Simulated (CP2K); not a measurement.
# BF2 (SMILES F[B]F) at PM6, part 2 of 2

CP2K 2026.2. Earlier steps stand in the parts before.

## (3) The singlet cation at the same level

Input file molecule.pdb:

```
HETATM    1 F    MOL A   1       0.513  -1.044   0.160  1.00  0.00           F
HETATM    2 B    MOL A   1       0.279   0.240   0.181  1.00  0.00           B
HETATM    3 F    MOL A   1      -0.803   0.739  -0.355  1.00  0.00           F
END
```

Input file calc.inp:

```
&FORCE_EVAL
  METHOD Quickstep
  &DFT
    CHARGE 1
    &QS
      METHOD PM6
      EPS_DEFAULT 1.0E-10
      &SE
        &COULOMB
          CUTOFF [angstrom] 50
          RC_RANGE [angstrom] 0
        &END COULOMB
        &EXCHANGE
          CUTOFF [angstrom] 50
          RC_RANGE [angstrom] 0
        &END EXCHANGE
      &END SE
    &END QS
    &POISSON
      PERIODIC NONE
      POISSON_SOLVER ANALYTIC
    &END POISSON
    ! self-consistent field
    &SCF
      SCF_GUESS ATOMIC
      EPS_SCF 1.0E-06
      MAX_SCF 80
      ADDED_MOS 4
      &DIAGONALIZATION
        ALGORITHM STANDARD
      &END DIAGONALIZATION
      &MIXING
        METHOD DIRECT_P_MIXING
        ALPHA 0.4
      &END MIXING
    &END SCF
    &PRINT
      &MOMENTS
        PERIODIC F
        REFERENCE COM
        MAX_MOMENT 1
      &END MOMENTS
      &MO ON
        ENERGIES T
        OCCUPATION_NUMBERS T
        NDIGITS 6
        &EACH
          QS_SCF 0
        &END EACH
        ADD_LAST NUMERIC
      &END MO
      &HIRSHFELD OFF
      &END HIRSHFELD
    &END PRINT
  &END DFT
  ! structure
  &SUBSYS
    ! vacuum box
    &CELL
      ABC 13.3 13.8 12.5
      PERIODIC NONE
    &END CELL
    &TOPOLOGY
      COORD_FILE_NAME molecule.pdb
      COORD_FILE_FORMAT PDB
      CONN_FILE_FORMAT OFF
      &CENTER_COORDINATES
      &END CENTER_COORDINATES
    &END TOPOLOGY
  &END SUBSYS
&END FORCE_EVAL
&GLOBAL
  PROJECT calc
  RUN_TYPE ENERGY
  PRINT_LEVEL MEDIUM
&END GLOBAL
```

Run with:

```console
$ OMP_NUM_THREADS=1 cp2k.psmp calc.inp > calc.out
```

Standard output:

```text
CP2K| version string:                                       CP2K version 2026.2
 CP2K| Input file name                                                  calc.inp

 GLOBAL| Basis set file name                                           BASIS_SET
 GLOBAL| Potential file name                                           POTENTIAL
 GLOBAL| Coordinate file name                                       molecule.pdb
 GLOBAL| Method name                                                        CP2K
 GLOBAL| Project name                                                       calc
 GLOBAL| Run type                                                         ENERGY
 GLOBAL| FFT library                                                       FFTW3
 GLOBAL| Diagonalization library                                       ScaLAPACK
 GLOBAL| Global print level                                               MEDIUM
 GLOBAL| Total number of message passing processes                             1
 GLOBAL| Number of threads for this process                                    1
 GLOBAL| CPU model name                                                  UNKNOWN

 CELL| Volume [angstrom^3]:                                          2294.250000
 CELL| Vector a [angstrom]:      13.300     0.000     0.000   |a| =    13.300000
 CELL| Vector b [angstrom]:       0.000    13.800     0.000   |b| =    13.800000
 CELL| Vector c [angstrom]:       0.000     0.000    12.500   |c| =    12.500000
 CELL| Angle (b,c), alpha [degree]:                                    90.000000
 CELL| Angle (a,c), beta  [degree]:                                    90.000000
 CELL| Angle (a,b), gamma [degree]:                                    90.000000
 CELL| Numerically orthorhombic:                                             YES
 CELL| Periodicity                                                          NONE

                                   2008 - 2015

 SEMIEMPIRICAL|                             Coulomb Integral cutoff/taper values
 SEMIEMPIRICAL| Cutoff [a.u.]                                             94.486
 SEMIEMPIRICAL| Taper  [a.u.]                                             94.486
 SEMIEMPIRICAL| Range  [a.u.]                                              0.000

 SEMIEMPIRICAL|                            Exchange Integral cutoff/taper values
 SEMIEMPIRICAL| Cutoff [a.u.]                                             94.486
 SEMIEMPIRICAL| Taper  [a.u.]                                             94.486
 SEMIEMPIRICAL| Range  [a.u.]                                              0.000

 ATOMIC KIND INFORMATION

  1. Atomic kind: F                                     Number of atoms:       2

     Orbital Basis Set                                           Fluorine_STO-6G

       Number of orbital shell sets:                                           2
       Number of orbital shells:                                               2
       Number of primitive Cartesian functions:                               12
       Number of Cartesian basis functions:                                    4
       Number of spherical basis functions:                                    4
       Norm type:                                                              2

     AE Potential information for                                       Fluorine
       Gaussian exponent of the core charge distribution:               3.858025
       Electronic configuration (s p d ...):                       2   5   0   0

  2. Atomic kind: B                                     Number of atoms:       1

     Orbital Basis Set                                              Boron_STO-6G

       Number of orbital shell sets:                                           2
       Number of orbital shells:                                               2
       Number of primitive Cartesian functions:                               12
       Number of Cartesian basis functions:                                    4
       Number of spherical basis functions:                                    4
       Norm type:                                                              2

     AE Potential information for                                          Boron
       Gaussian exponent of the core charge distribution:               2.974420
       Electronic configuration (s p d ...):                       2   1   0   0

 MOLECULE KIND INFORMATION

 All atoms are their own molecule, skipping detailed information

 TOTAL NUMBERS AND MAXIMUM NUMBERS

  Total number of            - Atomic kinds:                                   2
                             - Atoms:                                          3
                             - Shell sets:                                     6
                             - Shells:                                         6
                             - Primitive Cartesian functions:                 36
                             - Cartesian basis functions:                     12
                             - Spherical basis functions:                     12

  Maximum angular momentum of the orbital basis functions:                     1

 MODULE QUICKSTEP: ATOMIC COORDINATES IN ANGSTROM

   Atom Kind Element         X             Y             Z       Z(eff)     Mass
      1    1 F     9      7.308000      6.008500      6.497000   7.0000  18.9984
      2    2 B     5      7.074000      7.292500      6.518000   3.0000  10.8110
      3    1 F     9      5.992000      7.791500      5.982000   7.0000  18.9984

 SCF PARAMETERS         Density guess:                                    ATOMIC
                        --------------------------------------------------------
                        max_scf:                                              80
                        max_scf_history:                                       0
                        max_diis:                                              4
                        --------------------------------------------------------
                        eps_scf:                                        1.00E-06
                        eps_scf_history:                                0.00E+00
                        eps_diis:                                       1.00E-01
                        eps_eigval:                                     1.00E-05
                        --------------------------------------------------------
                        level_shift [a.u.]:                             0.000000
                        added MOs                                         4    0
                        --------------------------------------------------------
                        Mixing method:                           DIRECT_P_MIXING
                        --------------------------------------------------------
                        No outer SCF

 PW_GRID| Information for grid number                                          1
 PW_GRID| Cutoff [a.u.]                                                      1.0
 PW_GRID| spherical cutoff:                                                   NO
 PW_GRID|   Bounds   1             -6       5                Points:          12
 PW_GRID|   Bounds   2             -6       5                Points:          12
 PW_GRID|   Bounds   3             -6       5                Points:          12
 PW_GRID| Volume element (a.u.^3)   8.960         Volume (a.u.^3)     15482.3666
 PW_GRID| Grid span                                                    FULLSPACE

 POISSON| Solver                                                        ANALYTIC
 POISSON| Periodicity                                                       NONE

 Extrapolation method: initial_guess

 Number of electrons:                                                         16
 Number of occupied orbitals:                                                  8
 Number of molecular orbitals:                                                12

 Number of orbital functions:                                                 12
 Number of independent orbital functions:                                     12

 SCF WAVEFUNCTION OPTIMIZATION

  Step     Update method      Time    Convergence         Total energy    Change
  ------------------------------------------------------------------------------
     1 P_Mix/Diag. 0.40E+00    0.0     0.57638571       -33.7082906266 -3.37E+01
     2 P_Mix/Diag. 0.40E+00    0.0     0.34734217       -34.6926549588 -9.84E-01
     3 P_Mix/Diag. 0.40E+00    0.0     0.25430965       -35.3188225045 -6.26E-01
     4 P_Mix/Diag. 0.40E+00    0.0     0.18200150       -35.7166237176 -3.98E-01
     5 P_Mix/Diag. 0.40E+00    0.0     0.12848383       -35.9683374101 -2.52E-01
     6 P_Mix/Diag. 0.40E+00    0.0     0.10549908       -36.1268862972 -1.59E-01
     7 P_Mix/Diag. 0.40E+00    0.0     0.09688355       -36.2263396339 -9.95E-02
     8 DIIS/Diag.  0.13E-01    0.0     0.18787073       -36.2885164405 -6.22E-02
     9 P_Mix/Diag. 0.40E+00    0.0     0.00090672       -36.3912906238 -1.03E-01
    10 DIIS/Diag.  0.13E-03    0.0     0.00082439       -36.3912918432 -1.22E-06
    11 DIIS/Diag.  0.24E-03    0.0     0.00028986       -36.3912948967 -3.05E-06
    12 DIIS/Diag.  0.37E-03    0.0     0.00019629       -36.3912942591  6.38E-07
    13 DIIS/Diag.  0.28E-03    0.0     0.00014345       -36.3912945654 -3.06E-07
    14 DIIS/Diag.  0.35E-03    0.0     0.00104522       -36.3912941842  3.81E-07
    15 DIIS/Diag.  0.20E-04    0.0     0.00005835       -36.3912954783 -1.29E-06
    16 DIIS/Diag.  0.60E-05    0.0     0.00001889       -36.3912954823 -3.97E-09
    17 DIIS/Diag.  0.90E-06    0.0     0.00000300       -36.3912954827 -3.94E-10
    18 DIIS/Diag.  0.12E-06    0.0     0.00000013       -36.3912954827 -1.11E-11

  *** SCF run converged in    18 steps ***

  Core-core repulsion energy [eV]:                            598.66118682028241
  Core Hamiltonian energy [eV]:                             -1642.39193296464646
  Two-electron integral energy [eV]:                          106.94647145565364
  Electronic energy [eV]:                                   -1588.91869723681975

  Total energy [eV]:                                         -990.25751041653734

  Atomic reference energy [eV]:                               993.37465620741966
  Heat of formation [kcal/mol]:                                71.88309530493051

 MO| EIGENVALUES AND OCCUPATION NUMBERS
 MO|
 MO|  Index      Eigenvalue [a.u.]        Eigenvalue [eV]             Occupation
 MO|      1              -1.815259             -49.395706               2.000000
 MO|      2              -1.803692             -49.080950               2.000000
 MO|      3              -0.948157             -25.800661               2.000000
 MO|      4              -0.882868             -24.024054               2.000000
 MO|      5              -0.861475             -23.441933               2.000000
 MO|      6              -0.859463             -23.387191               2.000000
 MO|      7              -0.840184             -22.862568               2.000000
 MO|      8              -0.831390             -22.623275               2.000000
 MO|      9              -0.324976              -8.843045               0.000000
 MO|     10              -0.211751              -5.762046               0.000000
 MO|     11              -0.135778              -3.694702               0.000000
 MO|     12              -0.079704              -2.168857               0.000000
 MO| Sum:                                                              16.000000
 MO| E(Fermi):           -0.831390 a.u.        -22.623275 eV
 MO| Band gap:            0.506414 a.u.         13.780230 eV

 POPULATION ANALYSIS

  # Atom   Element   Kind        Atomic population                    Net charge
       1      F         1                 7.140375                     -0.140375
       3      F         1                 7.140685                     -0.140685
       2      B         2                 1.718941                      1.281059
 # Total charge                          16.000000                      1.000000

 SE_DIPOLE| Dipole type                                             non-periodic
 SE_DIPOLE| Moment [a.u.]          -1.09114727      -1.00923891      -0.71661046
 SE_DIPOLE| Moment [Debye]         -2.77341946      -2.56522918      -1.82144194
 SE_DIPOLE| Derivative [a.u.]       0.00000000       0.00000000       0.00000000

 ENERGY| Total FORCE_EVAL ( QS ) energy [hartree]            -36.391295482678849

 MEMORY| Estimated peak process memory [MiB]                                 138

 -------------------------------------------------------------------------------
 ----                             MULTIGRID INFO                            ----
 -------------------------------------------------------------------------------
 total grid count     :           600              cutoff [a.u.]            1.00

 -------------------------------------------------------------------------------
 -                                                                             -
 -                                T I M I N G                                  -
 -                                                                             -
 -------------------------------------------------------------------------------
 SUBROUTINE                       CALLS  ASD         SELF TIME        TOTAL TIME
                                MAXIMUM       AVERAGE  MAXIMUM  AVERAGE  MAXIMUM
 CP2K                                 1  1.0    0.004    0.004    0.042    0.042
 qs_energies                          1  2.0    0.000    0.000    0.031    0.031
 scf_env_do_scf                       1  3.0    0.000    0.000    0.029    0.029
 scf_env_do_scf_inner_loop           18  4.0    0.001    0.001    0.029    0.029
 qs_scf_new_mos                      18  5.0    0.000    0.000    0.021    0.021
 calculate_dm_sparse                 18  6.0    0.000    0.000    0.013    0.013
 cp_dbcsr_plus_fm_fm_t               18  7.0    0.000    0.000    0.013    0.013
 dbcsr_multiply_generic              18  8.0    0.001    0.001    0.010    0.010
 qs_ks_update_qs_env                 18  5.0    0.000    0.000    0.006    0.006
 make_m2s                            36  9.0    0.000    0.000    0.005    0.005
 rebuild_ks_matrix                   18  6.0    0.000    0.000    0.005    0.005
 build_se_fock_matrix                18  7.0    0.000    0.000    0.005    0.005
 qs_init_subsys                       1  2.0    0.001    0.001    0.004    0.004
 build_fock_matrix_coulomb           18  8.0    0.001    0.001    0.004    0.004
 dbcsr_finalize                     319 10.2    0.001    0.001    0.003    0.003
 -------------------------------------------------------------------------------

 -------------------------------------------------------------------------------
```

Run time: 0.44 s. Hardware: 1 thread of Arm Neoverse N1, shared host; peak memory 0.17 GiB.

## (4) Summary of results

This closing draws on all 2 parts.

At PM6:

```
                                          quantity            value
                         doublet BF2: total energy     -36.71979 Eh
                        doublet BF2: dipole moment           1.09 D
   doublet BF2: HOMO energy (highest over α and β)         -9.03 eV
    doublet BF2: LUMO energy (lowest over α and β)         -0.94 eV
                    doublet BF2: heat of formation  -134.3 kcal/mol
                      singlet cation: total energy     -36.39130 Eh
                       singlet cation: HOMO energy        -22.62 eV
                       singlet cation: LUMO energy         -8.84 eV
                     singlet cation: HOMO–LUMO gap         13.78 eV
                 singlet cation: heat of formation    71.9 kcal/mol
vertical ionisation energy (to the singlet cation)         8.939 eV
```

**Reading.** Removing an electron at fixed nuclei costs 8.94 eV (206 kcal/mol). 
